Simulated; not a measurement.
Reactions of `CC(N)(O)C=S`.

Program: an electronic-structure code. Geometries: PBE0-D4/def2-TZVP. ΔE: electronic, gas phase. CCSD(T)/CBS adds triple-zeta CCSD(T) − MP2 to the extrapolated MP2 energy (def2 sets, frozen cores). This one scheme is used for every species, atoms too. DFT in def2-TZVPP. No spin–orbit coupling; open shells (•) take unrestricted orbitals. Spin–orbit coupling would lower the free atoms: a little for C, O, S. Each species was taken in one conformer, which may not be the lowest.

```
                                   reaction  CCSD(T)/CBS(def2) (kcal/mol)
              `CC(N)(O)C=S` → `CC(O)C(N)=S`                         -14.1
  `CC(N)(O)C=S` + H₂S → `CC(N)(O)S` + `C=S`                          10.0
      `CC(N)(O)C=S` + H₂ → `CC(N)O` + `C=S`                          -4.0
              `CC(N)(O)C=S` → `CS/C=C(/N)O`                          -3.6
                `CC(N)(O)C=S` → `NC(S)CC=O`                             ?
                 `CC(N)(O)C=S` → `CN1CSC1O`                          12.5
    `CC(N)(O)C=S` + H₂S → `S=CS` + `CC(N)O`                             ?
 `CC(N)(O)C=S` → 3 C• + 7 H• + N• + O• + S•                        1197.4
  `CC(N)(O)C=S` + H–F → `NC(O)(F)C=S` + CH₄                             ?
`CC(N)(O)C=S` + `OCS` → `S=COCS` + `CC(N)O`                           1.7
```

Question: Fill in the missing values. (An estimate is asked.)

Answer: The calculation gave: `CC(N)(O)C=S` → `NC(S)CC=O`: +2.5 kcal/mol; `CC(N)(O)C=S` + H₂S → `S=CS` + `CC(N)O`: +1.9 kcal/mol; `CC(N)(O)C=S` + H–F → `NC(O)(F)C=S` + CH₄: +5.2 kcal/mol.

Largest T1 diagnostic: 0.018, for `S=CS`.

Wall-clock times of runs on species here (2 to 13 atoms): PBE0-D4/def2-TZVPP single point (16 runs), 0.05 to 3.3 s each on 2 to 4 threads, plus one NVIDIA H100 GPU for 5 of the runs; PBE0-D4/def2-TZVP relaxation (16 runs), 0.15 to 56 s each on 2 to 4 threads, plus one NVIDIA H100 GPU for 5 of the runs. They ran on various AMD EPYC, Arm Neoverse and Intel Xeon processors (where recorded). Some hosts and some GPUs were shared, and the program was a development build.
